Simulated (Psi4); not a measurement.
# HF/3-21G run of AlH3Cl− (SMILES [AlH3-][Cl])

What is the vertical singlet–triplet gap of AlH3Cl− at HF/3-21G? 

Program for the calculation: Psi4 1.11.

## (1) The molecule

The species is AlH3Cl− (5 atoms), meant as a singlet with charge -1. SMILES: `[AlH3-][Cl]`. The shape comes from GFN2-xTB, which is rough for such elements, and wasn't checked as a minimum.

Bond lengths: Al1–Cl2 2.098 Å, Al1–H3 1.609 Å, Al1–H4 1.608 Å, Al1–H5 1.608 Å. Angles: Cl2–Al1–H3 107.0°, Cl2–Al1–H4 107.0°, Cl2–Al1–H5 107.1°, H3–Al1–H4 111.8°, H3–Al1–H5 111.7°, H4–Al1–H5 111.8°.

## (2) Energy and gradient at HF/3-21G

run.py reads:

```python
import psi4

psi4.set_memory('1600 MB')
psi4.set_num_threads(1)
psi4.core.set_output_file('run.log', False)

geom = psi4.geometry("""
-1 1
Al
Cl 1 2.09758
H 1 1.608541 2 106.98249
H 1 1.60803 3 111.81093 2 116.84891
H 1 1.608298 4 111.83844 3 -126.15959
symmetry c1
""")

psi4.set_options(dict(puream=True, e_convergence=1e-09, d_convergence=1e-08, scf_type='pk'))

energy_value, wavefunction = psi4.gradient("scf/3-21G", molecule=geom, return_wfn=True)
psi4.oeprop(wavefunction, "QUADRUPOLE", "WIBERG_LOWDIN_INDICES", "MULLIKEN_CHARGES", title="SCF")
print('gradient / Eh bohr^-1')
print(energy_value.np.round(6))
print(f'energy = {wavefunction.energy():.10f} Eh')
for k, v in sorted(psi4.core.scalar_variables().items()):
    print(f'{k:45s} {v:18.10f}')
```

On the command line:

```console
python run.py
```

run.log:

```text
gradient() will perform analytic gradient computation.

   => Loading Basis Set <=

    Name: 3-21G
    Role: ORBITAL
    Keyword: BASIS

         ---------------------------------------------------------
                                   SCF
                              RHF Reference
                        1 Threads,   1525 MiB Core
         ---------------------------------------------------------

  ==> Geometry <==

    Molecular point group: c1
    Full point group: C1

    Geometry (in Angstrom), charge = -1, multiplicity = 1:

       Center              X                  Y                   Z               Mass
    ------------   -----------------  -----------------  -----------------  -----------------
         AL           0.000000777712    -0.000044350788    -1.106990644254    26.981538530000
         CL           0.000000777712    -0.000044350788     0.990589355746    34.968852682000
         H            0.000000777712     1.538354710399    -1.576812394731     1.007825032230
         H           -1.331982564062    -0.768384942029    -1.577345397594     1.007825032230
         H            1.331933980897    -0.767243552446    -1.580257782382     1.007825032230

  Running in c1 symmetry.

  Rotational constants: A =      2.35793  B =      0.21480  C =      0.21479 [cm^-1]
  Rotational constants: A =  70688.82105  B =   6439.55766  C =   6439.22135 [MHz]
  Nuclear repulsion =   78.196684591081265

  Charge       = -1
  Multiplicity = 1
  Electrons    = 34
  Nalpha       = 17
  Nbeta        = 17

  ==> Algorithm <==

  SCF Algorithm Type is PK.
  DIIS enabled.
  MOM disabled.
  Fractional occupation disabled.
  Guess Type is SAD.
  Energy threshold   = 1.00e-09
  Density threshold  = 1.00e-08
  Integral threshold = 1.00e-12

  ==> Primary Basis <==

  Basis Set: 3-21G
    Blend: 3-21G
    Number of shells: 20
    Number of basis functions: 32
    Number of Cartesian functions: 32
    Spherical Harmonics?: true
    Max angular momentum: 1

  ==> Integral Setup <==

  Using in-core PK algorithm.
   Calculation information:
      Number of atoms:                   5
      Number of AO shells:              20
      Number of primitives:             39
      Number of atomic orbitals:        32
      Number of basis functions:        32

      Integral cutoff                 1.00e-12
      Number of threads:                 1

  Performing in-core PK
  Using 279312 doubles for integral storage.
  We computed 20232 shell quartets total.
  Whereas there are 22155 unique shell quartets.

  ==> DiskJK: Disk-Based J/K Matrices <==

    J tasked:                  Yes
    K tasked:                  Yes
    wK tasked:                  No
    Memory [MiB]:             1144
    Schwarz Cutoff:          1E-12

  Minimum eigenvalue in the overlap matrix is 3.5767981147E-02.
  Reciprocal condition number of the overlap matrix is 1.0466363337E-02.
    Using symmetric orthogonalization.

  ==> Pre-Iterations <==

  SCF Guess: Superposition of Atomic Densities via on-the-fly atomic UHF (no occupation information).

   -------------------------
    Irrep   Nso     Nmo
   -------------------------
     A         32      32
   -------------------------
    Total      32      32
   -------------------------

  ==> Iterations <==

                        Total Energy        Delta E     RMS |[F,P]|

   @RHF iter SAD:  -699.02885276113784   -6.99029e+02   0.00000e+00
   @RHF iter   1:  -699.68603992257817   -6.57187e-01   5.12862e-03 ADIIS/DIIS
   @RHF iter   2:  -699.70293258853337   -1.68927e-02   1.57454e-03 ADIIS/DIIS
   @RHF iter   3:  -699.70424349700920   -1.31091e-03   1.98645e-04 ADIIS/DIIS
   @RHF iter   4:  -699.70429824445341   -5.47474e-05   3.67288e-05 DIIS
   @RHF iter   5:  -699.70430097001667   -2.72556e-06   6.75837e-06 DIIS
   @RHF iter   6:  -699.70430106478125   -9.47646e-08   1.06502e-06 DIIS
   @RHF iter   7:  -699.70430106682500   -2.04375e-09   1.61945e-07 DIIS
   @RHF iter   8:  -699.70430106686808   -4.30873e-11   1.69167e-08 DIIS
   @RHF iter   9:  -699.70430106686831   -2.27374e-13   1.55389e-09 DIIS
  Energy and wave function converged.

  ==> Post-Iterations <==

    Orbital Energies [Eh]
    ---------------------

    Doubly Occupied:

       1A   -103.867682     2A    -57.842912     3A    -10.262990
       4A     -7.726516     5A     -7.723293     6A     -7.723292
       7A     -4.654234     8A     -2.959902     9A     -2.957152
      10A     -2.957152    11A     -0.868784    12A     -0.392028
      13A     -0.274847    14A     -0.274801    15A     -0.268021
      16A     -0.198991    17A     -0.198841

    Virtual:

      18A      0.303415    19A      0.368290    20A      0.368476
      21A      0.445785    22A      0.520039    23A      0.578448
      24A      0.578573    25A      0.626733    26A      0.983393
      27A      1.046620    28A      1.046735    29A      1.194539
      30A      1.585811    31A      1.585874    32A      1.608097

    Final Occupation by Irrep:
              A
    DOCC [    17 ]
    NA   [    17 ]
    NB   [    17 ]

  @RHF Final Energy:  -699.70430106686831

   => Energetics <=

    Nuclear Repulsion Energy =             78.1966845910812651
    One-Electron Energy =               -1133.4991003464142523
    Two-Electron Energy =                 355.5981146884645909
    Total Energy =                       -699.7043010668683110

Computation Completed

Properties will be evaluated at   0.000000,   0.000000,   0.000000 [a0]

Properties computed using the SCF density matrix

 Multipole Moments:

 ------------------------------------------------------------------------------------
     Multipole            Electronic (a.u.)      Nuclear  (a.u.)        Total (a.u.)
 ------------------------------------------------------------------------------------

 L = 1.  Multiply by 2.5417464519 to convert [e a0] to [Debye]
 Dipole X            :          0.0000868           -0.0000462            0.0000405
 Dipole Y            :         -0.0053479            0.0026375           -0.0027104
 Dipole Z            :          5.0617480           -4.3185437            0.7432044
 Magnitude           :                                                    0.7432093

 ------------------------------------------------------------------------------------

	total time  =          0 seconds =       0.00 minutes

         ------------------------------------------------------------
                                   SCF GRAD
         ------------------------------------------------------------

  ==> Geometry <==

    Molecular point group: c1
    Full point group: C1

    Geometry (in Angstrom), charge = -1, multiplicity = 1:

       Center              X                  Y                   Z               Mass
    ------------   -----------------  -----------------  -----------------  -----------------
         AL           0.000000777712    -0.000044350788    -1.106990644254    26.981538530000
         CL           0.000000777712    -0.000044350788     0.990589355746    34.968852682000
         H            0.000000777712     1.538354710399    -1.576812394731     1.007825032230
         H           -1.331982564062    -0.768384942029    -1.577345397594     1.007825032230
         H            1.331933980897    -0.767243552446    -1.580257782382     1.007825032230

  Nuclear repulsion =   78.196684591081265

  ==> Basis Set <==

  Basis Set: 3-21G
    Blend: 3-21G
    Number of shells: 20
    Number of basis functions: 32
    Number of Cartesian functions: 32
    Spherical Harmonics?: true
    Max angular momentum: 1

  ==> DirectJKGrad: Integral-Direct SCF Gradients <==

    Gradient:                    1
    J tasked:                  Yes
    K tasked:                  Yes
    wK tasked:                  No
    Integrals threads:           1
    Schwarz Cutoff:          1E-12

  -Total Gradient:
     Atom            X                  Y                   Z
    ------   -----------------  -----------------  -----------------
       1       -0.000029511986    -0.000188976107     0.055712621484
       2       -0.000047790896     0.000053512466    -0.070955534354
       3        0.000026316990    -0.008352357127     0.005088449973
       4        0.007307740091     0.004246447438     0.005120476780
       5       -0.007256754198     0.004241373331     0.005033986105

	total time  =          0 seconds =       0.00 minutes

Properties will be evaluated at   0.000000,   0.000000,   0.000000 [a0]

Properties computed using the SCF density matrix

 Multipole Moments:

 ------------------------------------------------------------------------------------
     Multipole            Electronic (a.u.)      Nuclear  (a.u.)        Total (a.u.)
 ------------------------------------------------------------------------------------

 L = 1.  Multiply by 2.5417464519 to convert [e a0] to [Debye]
 Dipole X            :          0.0000868           -0.0000462            0.0000405
 Dipole Y            :         -0.0053479            0.0026375           -0.0027104
 Dipole Z            :          5.0617480           -4.3185437            0.7432044
 Magnitude           :                                                    0.7432093

 L = 2.  Multiply by 1.3450342976 to convert [e a0^2] to [Debye ang]
 Quadrupole XX       :        -39.6971424           12.6709439          -27.0261985
 Quadrupole XY       :         -0.0074175            0.0055665           -0.0018509
 Quadrupole XZ       :          0.0188085           -0.0135765            0.0052320
 Quadrupole YY       :        -39.6858656           12.6616152          -27.0242504
 Quadrupole YZ       :          0.0087806           -0.0048365            0.0039441
 Quadrupole ZZ       :       -174.8763272          143.1414264          -31.7349008
 Traceless XX        :         45.0559693          -43.4870512            1.5689181
 Traceless YY        :         45.0672461          -43.4963800            1.5708661
 Traceless ZZ        :        -90.1232155           86.9834312           -3.1397842

 ------------------------------------------------------------------------------------
  Mulliken Charges: (a.u.)
   Center  Symbol    Alpha    Beta     Spin     Total
       1    AL     6.12463  6.12463  0.00000  0.75074
       2    CL     8.84723  8.84723  0.00000 -0.69445
       3     H     0.67603  0.67603  0.00000 -0.35207
       4     H     0.67604  0.67604  0.00000 -0.35209
       5     H     0.67607  0.67607  0.00000 -0.35213

   Total alpha = 17.00000, Total beta = 17.00000, Total charge = -1.00000

  Wiberg Bond Indices using Orthogonal Lowdin Orbitals:

  Irrep: 1 Size: 5 x 5

                 1                   2                   3                   4                   5

    1     0.00000000000000     0.87307327127442     0.90895110055590     0.90904012537177     0.90898814045953
    2     0.87307327127442     0.00000000000000     0.02750701819452     0.02750612582461     0.02750453317912
    3     0.90895110055590     0.02750701819452     0.00000000000000     0.00669541117439     0.00672822759396
    4     0.90904012537177     0.02750612582461     0.00669541117439     0.00000000000000     0.00670624164706
    5     0.90898814045953     0.02750453317912     0.00672822759396     0.00670624164706     0.00000000000000

  Atomic Valences:

 #  #
 Irrep: 1
      1:    3.600052637661615
      2:    0.955590948472666
      3:    0.949881757518768
      4:    0.949947904017826
      5:    0.949927142879664
```

Standard output:

```text
gradient / Eh bohr^-1
[[-3.0000e-05 -1.8900e-04  5.5713e-02]
 [-4.8000e-05  5.4000e-05 -7.0956e-02]
 [ 2.6000e-05 -8.3520e-03  5.0880e-03]
 [ 7.3080e-03  4.2460e-03  5.1200e-03]
 [-7.2570e-03  4.2410e-03  5.0340e-03]]
energy = -699.7043010669 Eh
CURRENT ENERGY                                   -699.7043010669
CURRENT REFERENCE ENERGY                         -699.7043010669
DD SOLVATION ENERGY                                 0.0000000000
HF KINETIC ENERGY                                 699.3896424382
HF POTENTIAL ENERGY                             -1399.0939435050
HF TOTAL ENERGY                                  -699.7043010669
HF VIRIAL RATIO                                     2.0004499046
NUCLEAR REPULSION ENERGY                           78.1966845911
ONE-ELECTRON ENERGY                             -1133.4991003464
PCM POLARIZATION ENERGY                             0.0000000000
PE ENERGY                                           0.0000000000
SCF ITERATION ENERGY                             -699.7043010669
SCF ITERATIONS                                      9.0000000000
SCF TOTAL ENERGY                                 -699.7043010669
TWO-ELECTRON ENERGY                               355.5981146885
```

It took 1.8 s on 1 thread of Intel Xeon 6975P-C (Granite Rapids), shared host; peak memory 0.18 GiB.

(Continued in part 2 of 2.)
